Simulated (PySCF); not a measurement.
Isoxazole, C3H3NO, SMILES c1cnoc1, point group Cs.

Force field and properties: B3LYP/pcSseg-1 (PySCF, grid level 2). Vibrational terms come from second-order perturbation theory with semi-diagonal cubic constants, by steps of ±0.6 along the normal coordinates of each isotopologue. The parent has the commonest isotopes.

Equilibrium geometry (Å):

```
atom        x        y        z
  C1   0.0108   0.7776  -0.1350
  C2   1.0888  -0.1454  -0.0306
  N3   0.6777  -1.3697   0.1794
  O4  -0.7152  -1.2858   0.2202
  C5  -1.0832  -0.0078   0.0319
  H6   0.0511   1.8437  -0.3055
  H7   2.1541   0.0420  -0.1016
  H8  -2.1478   0.1830   0.0430
```

Task: Give the equilibrium and ground-state rotational constants (MHz) of parent; ²H at 7; ¹³C at 1; ¹⁵N at 3, ²H at 7; ¹³C at 5.

Result: 
| species | Ae | Be | Ce | A0 | B0 | C0 | Δ0 (u Å²) | harmonic ZPE (cm⁻¹) |
| --- | --- | --- | --- | --- | --- | --- | --- | --- |
| parent | 9844 | 9588.5 | 4857.3 | 9772.3 | 9501.3 | 4814.1 | 0.072 | 12664 |
| ²H at 7 | 9724.7 | 8860.4 | 4636.2 | 9653.2 | 8784.2 | 4596.1 | 0.072 | 11953 |
| ¹³C at 1 | 9717.4 | 9440.1 | 4788.4 | 9636.5 | 9364.9 | 4746.2 | 0.072 | 12618 |
| ¹⁵N at 3, ²H at 7 | 9556.6 | 8797 | 4580.6 | 9488.3 | 8720.4 | 4541.1 | 0.072 | 11922 |
| ¹³C at 5 | 9838.6 | 9364 | 4797.7 | 9768.6 | 9278.4 | 4755.4 | 0.072 | 12616 |

Δ0 = Ic − Ia − Ib from the ground-state constants.

Task: How is the parent's vibrational correction B0 − Be made up?

Result: 
```
axis  harmonic  Coriolis  cubic  total (MHz)
   a      13.4     -4.37  -80.8        -71.7
   b      13.7     -3.96    -97        -87.3
   c      2.09    -0.663  -44.6        -43.1
```

Task: And its quartic centrifugal distortion constants from the harmonic force field?

Result: Asymmetric top, A reduction, IIIr representation: ΔJ = 3.65 kHz, ΔJK = -5.41 kHz, ΔK = 2.17 kHz, δJ = -0.0984 kHz, δK = 4.69 kHz.

Task: Which nuclear quadrupole couplings χaa, χbb, χcc (MHz) does the parent show, at equilibrium and averaged?

Result: 14N at 3: 0.6, -0.5, -0.1 and 0.6, -0.5, -0.2.

Run time: the PySCF run behind this (8 atoms in its input) took 26 min of wall time on one thread of Intel Xeon Platinum 8488C, with a peak memory of 0.55 GiB. The host was shared, so the time is rough.
